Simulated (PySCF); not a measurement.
**C2H3N (isocyanomethane) at 6 levels**

Wanted: a comparison of 6 runs (B3LYP/def2-SVPD, CAM-B3LYP/def2-SVPD, M06-2X/def2-SVPD, M06-L/def2-SVPD, PBE/def2-SVPD, SCS-MP2/def2-SVPD) of C2H3N (isocyanomethane). Input form: a Python script.

The calculation is run with PySCF 2.14.0.

3 further runs of the same task are left out: 3 set aside as unsound or not needed. Runs told in other sessions of the task aren't counted.

## 1. The system as given

C2H3N has 6 atoms, charge 0, and is taken as a singlet. As SMILES, `[C-]#[N+]C`. The C3–H4 distance was set to 1.419 Å, away from the relaxed value.

Bond lengths: C1–N2 1.161 Å, N2–C3 1.396 Å, C3–H5 1.091 Å, C3–H6 1.091 Å. Angles: C1–N2–C3 179.8°, N2–C3–H5 109.5°, N2–C3–H6 109.4°, H5–C3–H6 109.5°. A long bond or contact: C3–H4 1.419 Å.

## 2. The energy at B3LYP/def2-SVPD (run 1)

input.py

```python
from pyscf import gto, dft

molecule = gto.M(
    atom='''
C    1.079570  -1.637064   1.022553
N    0.633530  -0.683164   0.532453
C    0.102140   0.465796  -0.056637
H   -1.130340   0.148150  -0.683830
H    0.801670   0.849036  -0.801567
H   -0.064430   1.223776   0.710743
''',
    max_memory=1860,
    basis='def2-svpd',
    spin=0,
    verbose=3,
)

ks = dft.RKS(molecule, xc='b3lyp')
ks.grids.level = 5
ks.conv_tol = 1e-10
ks.kernel()
if not ks.converged:
    ks = ks.newton().run(ks.mo_coeff, ks.mo_occ)

energy = ks.e_tot
print('E(%s) = %.9f' % ('B3LYP', energy))
```

The run is started by

```bash
$ OMP_NUM_THREADS=1 python input.py
```

What it wrote:

```text
converged SCF energy = -132.59132394164
E(B3LYP) = -132.591323942
```

Wall time 10 s (1 thread of Arm Neoverse V1, shared host); peak memory 0.4 GiB.

## 3. The energy at CAM-B3LYP/def2-SVPD (run 2)

job.py

```python
from pyscf import gto, dft

molecule = gto.M(
    atom='''
C    1.079570  -1.637064   1.022553
N    0.633530  -0.683164   0.532453
C    0.102140   0.465796  -0.056637
H   -1.130340   0.148150  -0.683830
H    0.801670   0.849036  -0.801567
H   -0.064430   1.223776   0.710743
''',
    verbose=3,
    basis='def2-svpd',
    spin=0,
    max_memory=1860,
)

mf = dft.RKS(molecule, xc='cam-b3lyp')
mf.conv_tol = 1e-10
mf.grids.level = 5
mf.kernel()
if not mf.converged:
    mf = mf.newton().run(mf.mo_coeff, mf.mo_occ)

energy = mf.e_tot
print(f'total energy: {energy:.8f} hartree')
```

The run is started by

```bash
$ OMP_NUM_THREADS=1 python job.py
```

What it wrote:

```text
converged SCF energy = -132.517102738865
total energy: -132.51710274 hartree
```

Run time: 14 s. Hardware: 1 thread of Arm Neoverse V1, shared host; peak memory 0.4 GiB.

Runs 3 to 5 aren't shown in full; the table further down has their settings and results.

## 4. A single-point energy at SCS-MP2/def2-SVPD (run 6)

input.py

```python
from pyscf import gto, mp

mol = gto.M(
    atom='''
C      2.040092    -3.093603     1.932345
N      1.197198    -1.290993     1.006190
C      0.193017     0.880227    -0.107028
H     -2.136033     0.279963    -1.292251
H      1.514937     1.604446    -1.514742
H     -0.121755     2.312601     1.343110
''',
    charge=0,
    spin=0,
    max_memory=1860,
    verbose=4,
    basis='def2-svpd',
    unit='bohr',
)

mf = mol.RHF()
mf.conv_tol = 1e-10
mf.kernel()
if not mf.converged:
    mf = mf.newton().run(mf.mo_coeff, mf.mo_occ)

pt = mp.MP2(mf, frozen=3).run()
e_tot = mf.e_tot + 1.2 * pt.e_corr_os + pt.e_corr_ss / 3
print('Final energy', e_tot)
```

The run is started by

```bash
$ OMP_NUM_THREADS=1 python input.py
```

What it wrote:

```text
PySCF version 2.14.0

[INPUT] num. atoms = 6
[INPUT] num. electrons = 22
[INPUT] charge = 0
[INPUT] spin (= nelec alpha-beta = 2S) = 0
[INPUT] symmetry False subgroup None
[INPUT] Mole.unit = bohr
[INPUT] Symbol           X                Y                Z      unit          X                Y                Z       unit  Magmom
[INPUT]  1 C      1.079570194580  -1.637064207234   1.022552937635 AA    2.040092000000  -3.093603000000   1.932345000000 Bohr   0.0
[INPUT]  2 N      0.633529898559  -0.683164075057   0.532452817856 AA    1.197198000000  -1.290993000000   1.006190000000 Bohr   0.0
[INPUT]  3 C      0.102140197720   0.465796068836  -0.056636778530 AA    0.193017000000   0.880227000000  -0.107028000000 Bohr   0.0
[INPUT]  4 H     -1.130339985373   0.148150039501  -0.683829779989 AA   -2.136033000000   0.279963000000  -1.292251000000 Bohr   0.0
[INPUT]  5 H      0.801670136380   0.849036259352  -0.801566946823 AA    1.514937000000   1.604446000000  -1.514742000000 Bohr   0.0
[INPUT]  6 H     -0.064429971316   1.223775747151   0.710743203759 AA   -0.121755000000   2.312601000000   1.343110000000 Bohr   0.0

nuclear repulsion = 59.6232659130452
number of shells = 36
number of NR pGTOs = 120
number of NR cGTOs = 84
basis = def2-svpd
ecp = {}

******** <class 'pyscf.scf.hf.RHF'> ********
method = RHF
initial guess = minao
damping factor = 0
level_shift factor = 0
DIIS = <class 'pyscf.scf.diis.CDIIS'>
diis_start_cycle = 1
diis_space = 8
diis_damp = 0
SCF conv_tol = 1e-10
SCF conv_tol_grad = None
SCF max_cycles = 50
direct_scf = True
direct_scf_tol = 1e-13
Set gradient conv threshold to 1e-05
Initial guess from minao.
init E= -131.961566779014
  HOMO = -0.312967752253708  LUMO = 0.05165446462326  gap/eV = 9.92188
cycle= 1 E= -131.715167279493  delta_E= 0.246  |g|= 0.337  |ddm|= 2.56
  HOMO = -0.461321076738777  LUMO = 0.0667781680256105  gap/eV = 14.37031
cycle= 2 E= -131.749692182041  delta_E= -0.0345  |g|= 0.169  |ddm|= 0.465
  HOMO = -0.450356994800066  LUMO = 0.0834397266733129  gap/eV = 14.52535
cycle= 3 E= -131.756163155736  delta_E= -0.00647  |g|= 0.0613  |ddm|= 0.211
  HOMO = -0.453082683987128  LUMO = 0.0840983436974483  gap/eV = 14.61744
cycle= 4 E= -131.757308301788  delta_E= -0.00115  |g|= 0.0186  |ddm|= 0.098
  HOMO = -0.453837602910346  LUMO = 0.084149931441293  gap/eV = 14.63939
cycle= 5 E= -131.757397221384  delta_E= -8.89e-05  |g|= 0.00288  |ddm|= 0.0262
  HOMO = -0.454365242294881  LUMO = 0.0841141813052291  gap/eV = 14.65277
cycle= 6 E= -131.757401483013  delta_E= -4.26e-06  |g|= 0.000918  |ddm|= 0.00898
  HOMO = -0.454204045918136  LUMO = 0.0840958043762221  gap/eV = 14.64789
cycle= 7 E= -131.757401821533  delta_E= -3.39e-07  |g|= 0.000252  |ddm|= 0.00203
  HOMO = -0.454204297985306  LUMO = 0.0841081195787385  gap/eV = 14.64823
cycle= 8 E= -131.757401847091  delta_E= -2.56e-08  |g|= 3.47e-05  |ddm|= 0.000504
  HOMO = -0.454200723559242  LUMO = 0.0841075836162481  gap/eV = 14.64812
cycle= 9 E= -131.757401848234  delta_E= -1.14e-09  |g|= 1.39e-05  |ddm|= 8.38e-05
  HOMO = -0.454200467872918  LUMO = 0.084107996267619  gap/eV = 14.64812
cycle= 10 E= -131.757401848506  delta_E= -2.72e-10  |g|= 5.68e-06  |ddm|= 3.39e-05
  HOMO = -0.454200771042299  LUMO = 0.0841079321104043  gap/eV = 14.64813
cycle= 11 E= -131.757401848556  delta_E= -4.93e-11  |g|= 1.26e-06  |ddm|= 1.72e-05
  HOMO = -0.454200719274598  LUMO = 0.0841079797449211  gap/eV = 14.64813
Extra cycle  E= -131.757401848557  delta_E= -1.53e-12  |g|= 7e-07  |ddm|= 2.39e-06
converged SCF energy = -131.757401848557

******** <class 'pyscf.mp.mp2.RMP2'> ********
nocc = 8, nmo = 81
frozen orbitals 3
E(RMP2) = -132.190440878946  E_corr = -0.433039030389072
E(SCS-RMP2) = -132.186010871349  E_corr = -0.428609022791973
E_corr(same-spin) = -0.105043631163361
E_corr(oppo-spin) = -0.32799539922571
Final energy -132.18601087134925
```

Run time: 1.6 s. Hardware: 1 thread of Arm Neoverse V1, shared host; peak memory 0.18 GiB.

## 5. Overview of the runs

| run | level | integration grid | frozen core orbitals | energy (Eh) | dipole moment (D) of the reference | HOMO energy (eV) | LUMO energy (eV) | wall time |
| --- | --- | --- | --- | --- | --- | --- | --- | --- |
| 1 | B3LYP/def2-SVPD | 5 | – | -132.591324 | 3.69 | -8.41 | -0.74 | 10 s |
| 2 | CAM-B3LYP/def2-SVPD | 5 | – | -132.517103 | 3.69 | -10.21 | 0.51 | 14 s |
| 3 | M06-2X/def2-SVPD | 5 | – | -132.526000 | 3.70 | -10.06 | 0.35 | 23 s |
| 4 | M06-L/def2-SVPD | 5 | – | -132.565027 | 3.75 | -7.40 | -1.09 | 24 s |
| 5 | PBE/def2-SVPD | 5 | – | -132.419897 | 3.80 | -7.02 | -1.43 | 11 s |
| 6 | SCS-MP2/def2-SVPD | – | 3 | -132.186011 | 3.40 | -12.36 | 2.29 | 1.6 s |

## 6. Outcome

| quantity | value |
| --- | --- |
| run 6: total energy | -132.18601 Eh |
| run 6: dipole moment (Hartree–Fock density) | 3.40 D |
| run 6: HOMO energy (Hartree–Fock orbitals) | -12.36 eV |
| run 6: LUMO energy (Hartree–Fock orbitals) | 2.29 eV |
| run 6: HOMO–LUMO gap (Hartree–Fock orbitals) | 14.65 eV |
| run 6: correlation energy (3 core orbitals frozen) | -428.6 mEh |

What this shows: Over runs 1, 2, 3, 4, 5 the dipole moment (its size) runs from 3.69 D (B3LYP/def2-SVPD) to 3.80 D (PBE/def2-SVPD). Over runs 1, 2, 3, 4, 5 the HOMO–LUMO gap runs from 5.59 eV (PBE/def2-SVPD) to 10.72 eV (CAM-B3LYP/def2-SVPD). Totals of different functionals can't be ranked against each other. All runs together took 84 s, the longest 24 s.
